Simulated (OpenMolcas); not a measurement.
**CH (SMILES [CH]) at 3 levels**

Wanted: a comparison of 3 runs (U-r2SCAN/6-31G**, UB3LYP/6-31G**, ROCCSD(T)/6-31G**) of CH. 

Program for the calculation: OpenMolcas 26.06.

### 1 The structure to begin with

CH: 2 atoms, total charge 0, spin state doublet. SMILES: `[CH]`. The coordinates come from a PBE0-D4/def2-TZVP relaxation.

Bond lengths: C1–H2 1.122 Å.

### 2 A single-point energy at U-r2SCAN/6-31G(d,p) (spherical functions) (run 1)

calc.input reads:

```
>>> EXPORT MOLCAS_PRINT=2
&gateway
baslib=$CurrDir
basisset
C.6-31Gss....
C1 0.000000 0.000000 -0.004060 angstrom
End of Basis
basisset
H.6-31Gss....
H2 0.000000 0.000000 1.118400 angstrom
End of Basis
&seward
gridinput
Grid=UltraFine
End of Grid
&scf
uhf
spin=2
ksdft=2
1.0 MGGA_X_R2SCAN
1.0 MGGA_C_R2SCAN
thresholds=1e-10 1e-07 1e-07 1e-05
prorbitals=1 1
```

The basis set 6-31G** is read from a file made from the Basis Set Exchange's data (not shown).

Launch:

```sh
export MOLCAS_MEM=1860
pymolcas calc.input > calc.log
```

Log:

```text
--- Start Module: gateway ---
[...]
--- Stop Module: gateway /rc=_RC_ALL_IS_WELL_ ---
--- Start Module: seward ---
[...]
      Basis functions           19
--- Stop Module: seward /rc=_RC_ALL_IS_WELL_ ---
--- Start Module: scf ---
[...]
       Convergence after  29 Iterations
[...]
::    Total KS-DFT energy                             -38.4449819009
[...]
      Total spin, S                                     0.5018135138
[...]
      Total electronic charge=    7.000000
      Total            charge=   -0.000000
[...]
      Dipole Moment (debye):
      Origin of the operator (angstrom)=    0.0000    0.0000    0.0829
                   X=  2.2101E-09               Y=  3.6014E-09               Z=  1.4266E+00           Total=  1.4266E+00
      Quadrupole Moment (debye*angstrom):
[...]
--- Stop Module: scf /rc=_RC_ALL_IS_WELL_ ---
[...]
```

It took 8.4 s on 1 thread of Arm Neoverse V2, shared host; peak memory 0.37 GiB.

### 3 A single-point energy at UB3LYP/6-31G(d,p) (spherical functions) (run 2)

calc.input reads:

```
>>> EXPORT MOLCAS_PRINT=2

&gateway
 baslib=$CurrDir
 basisset
 C.6-31Gss....
 C1 0.000000 0.000000 -0.004060 angstrom
 End of Basis
 basisset
 H.6-31Gss....
 H2 0.000000 0.000000 1.118400 angstrom
 End of Basis

&seward
 gridinput
 Grid=UltraFine
 End of Grid

&scf
 uhf
 spin=2
 ksdft=B3LYP
 thresholds=1e-10 1e-07 1e-07 1e-05
 prorbitals=1 1
```

The basis set 6-31G** is read from a file made from the Basis Set Exchange's data (not shown).

Launch:

```sh
export MOLCAS_MEM=1860
pymolcas calc.input > calc.log
```

Log:

```text
--- Start Module: gateway ---
[...]
--- Stop Module: gateway /rc=_RC_ALL_IS_WELL_ ---
--- Start Module: seward ---
[...]
      Basis functions           19
--- Stop Module: seward /rc=_RC_ALL_IS_WELL_ ---
--- Start Module: scf ---
[...]
       Convergence after  10 Iterations
[...]
::    Total KS-DFT energy                             -38.4792078623
[...]
      Total spin, S                                     0.5010567900
[...]
      Total electronic charge=    7.000000
      Total            charge=   -0.000000
[...]
      Dipole Moment (debye):
      Origin of the operator (angstrom)=    0.0000    0.0000    0.0829
                   X=  4.2416E-16               Y= -2.9154E-16               Z=  1.3972E+00           Total=  1.3972E+00
      Quadrupole Moment (debye*angstrom):
[...]
--- Stop Module: scf /rc=_RC_ALL_IS_WELL_ ---
[...]
```

It took 3.3 s on 1 thread of Arm Neoverse V2, shared host; peak memory 0.37 GiB.

### 4 The energy at ROCCSD(T)/6-31G(d,p) (spherical functions) (run 3)

calc.inp reads:

```
* CH CCSD(T)

&GATEWAY
 BasLib=$CurrDir
 BasisSet
 C.6-31Gss....
 C1 0.000000 0.000000 -0.004060 angstrom
 End of Basis
 BasisSet
 H.6-31Gss....
 H2 0.000000 0.000000 1.118400 angstrom
 End of Basis

&SEWARD

&SCF
 UHF
 Spin=2
 Thresholds=1e-10 1e-07 1e-07 1e-05
 PrOrbitals=1 1

&RASSCF
 FileOrb=$Project.UnaOrb
 Spin=2
 Nactel=1 0 0
 Inactive=3
 Ras2=1
 OutOrbitals=Canonical
 OrbListing=Nothing

&MOTRA
 JobIph
 Frozen=1

&CCSDT
 CCT
 Triples=3
 Iterations=80
 Accuracy=1e-08
 Extrapolation=5 4
```

The basis set 6-31G** is read from a file made from the Basis Set Exchange's data (not shown).

Launch:

```sh
export MOLCAS_MEM=1860
pymolcas calc.inp > calc.log
```

Log:

```text
--- Start Module: gateway ---
[...]
--- Stop Module: gateway /rc=_RC_ALL_IS_WELL_ ---
[...]
      Basis functions           19
[...]
       Convergence after  11 Iterations
[...]
::    Total SCF energy                                -38.2664752862
[...]
      Total spin, S                                     0.5029186106
[...]
      Number of active orbitals                  1
[...]
      Spin quantum number                      0.5
[...]
      Active orbitals                            1
[...]
      Number of CSFs                             1
[...]
      Number of root(s) required                 1
[...]
      Convergence after  7 iterations
[...]
      printout of CI-coefficients larger than  0.05 for root  1
      energy=     -38.262944
      conf/sym  1     Coeff  Weight
             1  u   1.00000 1.00000
      Natural orbitals and occupation numbers for root  1
      sym 1:   1.000000
      ************************************************************************************************************************
      *                                                    Final results                                                     *
[...]
::    RASSCF root number  1 Total energy:    -38.26294411
[...]
      Total electronic charge=    7.000000
      Total            charge=   -0.000000
[...]
      Dipole Moment (debye):
      Origin of the operator (angstrom)=    0.0000    0.0000    0.0829
                   X=  6.7983E-14               Y=  6.8628E-13               Z=  1.5520E+00           Total=  1.5520E+00
      Quadrupole Moment (debye*angstrom):
[...]
--- Start Module: motra ---
[...]
      *** WARNING: Default frozen orbitals is overwritten by user input.
      *** Default values:   1
[...]
--- Stop Module: motra /rc=_RC_ALL_IS_WELL_ ---
--- Start Module: ccsdt ---
[...]
      Convergence after                    16  Iterations
      Total energy (diff) :     -38.36944041      -0.00000000
[...]
 METHOD                       : CCSD+T(CCSD)+<T3(1)WT1>+<T3(1)UT2> = CCSD(T)
[...]
       CCSD     =       -38.3694404103350
[...]
--- Stop Module: ccsdt /rc=_RC_ALL_IS_WELL_ ---
[...]
```

Run time: 2.1 s. Hardware: 1 thread of Arm Neoverse V2, shared host; peak memory 0.37 GiB.

### 5 Overview of the runs

| run | level | integration grid | frozen core orbitals | cc max iter | energy (Eh) | dipole moment (D) | HOMO energy (eV) | LUMO energy (eV) | wall time |
| --- | --- | --- | --- | --- | --- | --- | --- | --- | --- |
| 1 | U-r2SCAN/6-31G** (spherical functions) | UltraFine | – | – | -38.444982 | 1.43 | -5.98 | -4.45 | 8.4 s |
| 2 | UB3LYP/6-31G** (spherical functions) | UltraFine | – | – | -38.479208 | 1.40 | -6.69 | -3.60 | 3.3 s |
| 3 | ROCCSD(T)/6-31G** (spherical functions) | – | 1 | 80 | -38.371296 | – | – | – | 2.1 s |

### 6 Summary of results

```
             quantity         value
  run 3: total energy  -38.37130 Eh
run 3: (T) correction     -1.86 mEh
```

**Reading.** Totals of different functionals can't be ranked against each other. All runs together took 14 s, the longest 8.4 s.
